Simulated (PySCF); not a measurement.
Cards and structures have been mixed up. Pair them.

Structures:
1. `C(=C)O[SiH2]O` (C2H6O2Si)
2. `[SiH3]Sc1ccccc1` (C6H8SSi)
3. `CC[N+]1=CN(C)C=C1` ([C6H11N2]+)
4. `B=C` (CH3B)

Card P (geometry PBE0-D3(BJ)/def2-SVP):
* Rotational constants A, B, C: 292.703, 28.389, 25.879 GHz
* HOMO energy (PBE/pcSseg-2): -5.66 eV
* Largest of the computed one-bond spin–spin couplings (means over like bonds) (B3LYP/pcJ-1): 11B–1H +214.7, 13C–1H +160.8 (×2), 13C–11B +129.4 Hz
* Isotropic shieldings of nuclei other than C and H, by class (GIAO PBE/pcSseg-2): -6 (1 B) ppm
* 13C chemical shifts (computed TMS as zero) by class (GIAO PBE/pcSseg-2): 51.5 (1 C) ppm
* Point group: C2v

Card Q (geometry GFN2-xTB):
- Rotational constants A, B, C: 7.945, 2.756, 2.272 GHz
- Static isotropic polarisability (wB97X-D/def2-SVPD): 56.5 au
- Lowest triplet excitation (Tamm–Dancoff) (TDA wB97X-D/def2-SVPD): 4.54 eV
- Core binding energies (ΔSCF SCAN, pcX-2 on the ionised atom, pcseg-1 elsewhere, spin-free X2C, 2p3/2 from a spin–orbit splitting computed afterwards within the 2p shell): Si2p3/2 107.9, C1s 289.9, C1s 292.2, O1s 538.7, O1s 538.9, Si1s 1847.9 eV
- Strongest line among the 8 lowest singlet transitions (TDDFT wB97X-D/def2-SVPD): S1 at 6.86 eV (181 nm, f = 0.173)
- Dipole moment (wB97X-D/def2-SVPD): 1.56 D
- Lowest singlet excitation (TDDFT wB97X-D/def2-SVPD): 6.86 eV (181 nm, f = 0.173)

Card R (geometry GFN2-xTB):
- Rotational constants A, B, C: 3.191, 0.870, 0.812 GHz
- Static isotropic polarisability (wB97X-D/def2-SVPD): 114.4 au
- Dipole moment (wB97X-D/def2-SVPD): 1.74 D
- Strongest line among the 8 lowest singlet transitions (TDDFT wB97X-D/def2-SVPD): S8 at 6.92 eV (179 nm, f = 0.613)
- Lowest singlet excitation (TDDFT wB97X-D/def2-SVPD): 5.39 eV (230 nm, f = 0.000)
- Lowest triplet excitation (Tamm–Dancoff) (TDA wB97X-D/def2-SVPD): 4.17 eV

Card S (geometry GFN2-xTB):
- Rotational constants A, B, C: 5.157, 1.315, 1.155 GHz
- Static isotropic polarisability (wB97X-D/def2-SVPD): 76.9 au
- Strongest line among the 8 lowest singlet transitions (TDDFT wB97X-D/def2-SVPD): S3 at 8.08 eV (153 nm, f = 0.731)
- HOMO energy (wB97X-D/def2-SVPD): -13.96 eV
- Lowest triplet excitation (Tamm–Dancoff) (TDA wB97X-D/def2-SVPD): 4.75 eV
- Lowest singlet excitation (TDDFT wB97X-D/def2-SVPD): 6.42 eV (193 nm, f = 0.109)
- Point group: C1

Each SMILES stands for a single optimised conformer of the isolated species, non-relativistic unless stated; the electronic structure was computed with PySCF and density fitting. NMR classes are plain means over equivalent atoms (diastereotopic ones count apart unless rotation or inversion swaps them), as if these changed places fast.

Q: Which card belongs to which structure?

A: P = 4, Q = 1, R = 2, S = 3. What ties each card to its structure:
- 1 (card Q), C2H6O2Si, monoisotopic mass 90.0 u, 5 heavy atoms: core lines of C, O and Si; an asymmetric top with C = 2.272 GHz; polarisability 56.5 au for 48 electrons, the smallest shown; dipole 1.56 D.
- 2 (card R), C6H8SSi, monoisotopic mass 140.0 u, 8 heavy atoms: an asymmetric top with C = 0.812 GHz, the lowest such constant on the cards; polarisability 114.4 au for 74 electrons, the largest shown; dipole 1.74 D.
- 3 (card S), [C6H11N2]+, monoisotopic mass 111.1 u, 8 heavy atoms: a HOMO at -13.96 eV for the only species of charge +1; an asymmetric top with C = 1.155 GHz; polarisability 76.9 au for 60 electrons.
- 4 (card P), CH3B, monoisotopic mass 26.0 u, 2 heavy atoms: 1 C in 1 class; point group C2v; an asymmetric top with C = 25.879 GHz, the highest such constant on the cards.

Run times: 7 timed runs behind this (inputs of 5 to 19 atoms) took 3.9 to 98 s of wall time each (median 13 s), on one thread (processor not recorded). Of these: B3LYP/pcJ-1 indirect spin-spin coupling (5 atoms), 3.9 s; PBE0-D3(BJ)/def2-SVP geometry optimisation (5 atoms), 5.2 s; PBE/pcSseg-2 NMR shielding (5 atoms), 6.2 s; TDDFT wB97X-D/def2-SVPD (3 runs, 11 to 19 atoms), 13 to 98 s each. The times give a sense of scale, and aren't a controlled comparison.
